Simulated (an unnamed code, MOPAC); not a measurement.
Species: chloromethane, CH3Cl, charge 0, multiplicity 1. SMILES: CCl
Geometry from a B3LYP-D3(BJ)/def2-TZVP (unnamed code) optimisation:
```xyz
5

C      0.0082     0.0133    -1.1337
Cl    -0.0048    -0.0077     0.6605
H      0.0175     1.0478    -1.4634
H      0.8997    -0.5040    -1.4752
H     -0.8852    -0.4920    -1.4879
```
Charge 0, spin multiplicity 1.

Wanted: vertical ionisation energy to the doublet, in eV. Conventions: open shells spin-unrestricted; dispersion terms only where a functional's name holds one; each state is the SCF solution reached for its charge and spin; spin-orbit terms left out; non-relativistic; 6-311+G** with 5d, 6d on Na to Ar in the unnamed code. Ab initio and DFT rows: single points at B3LYP-D3(BJ) geometries (unnamed code). Semi-empirical rows: differences of heats of formation at the shared geometry for vertical values.

```csv
species,coefficient,"E at B3LYP/6-311+G** (unnamed code), Eh","E at PBE/def2-TZVPD (unnamed code), Eh","heat of formation at PM3 (MOPAC), kcal/mol"
"charge 1, doublet",+1,-499.73561,-499.48255,225.12
"charge 0, singlet",-1,-500.15234,-499.89123,-14.42
```

Measured values: CCCBDB table in ASE; they hold spin-orbit and core effects.  Value to compare with, the measured value: 11.29 eV. 1 Eh = 27.2114 eV and 1 eV = 23.0605 kcal/mol.

**Question.** Work the quantity out at each level, and compare with the measured value.

**Answer.** 
- B3LYP/6-311+G**: the sum of coefficient times E is 0.41673 Eh, or 11.340 eV. Result: 11.34 eV. Its error against the measured value is 0.05 eV.
- PBE/def2-TZVPD: the sum of coefficient times E is 0.40868 Eh, or 11.121 eV. Result: 11.12 eV. Its error against the measured value is -0.17 eV.
- PM3: the sum of coefficient times heat of formation is 239.54 kcal/mol, or 10.39 eV. Its error against the measured value is -0.90 eV.
